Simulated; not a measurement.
Final energies of [hydrogen isocyanide]+ in kcal/mol relative to the state "doublet", each level at its own relaxed geometry (unnamed code in def2-TZVP; the program runs unrestricted). These are local relaxations, not a global search.

The multiplicity alone is fixed; the levels may sit in different spatial states of the open shells. CCSD(T) was run as well and is left out as doubtful (T1 = 0.056).

The structure taken as zero, at PBE0/def2-TZVP:

```xyz
3

C      1.0729     0.2099    -0.0126
N     -0.0360    -0.0070     0.0004
H     -1.0370    -0.2027     0.0122
```
Charge +1, spin multiplicity 2.

```
state             ends at PBE0 as    PBE  r2SCAN  B3LYP (VWN5)   PBE0
-------  ------------------------  -----  ------  ------------  -----
quartet   bonds of the start (Cs)  119.7   113.1         118.7  116.7
doublet  bonds of the start (C∞v)    0.0     0.0           0.0    0.0
```
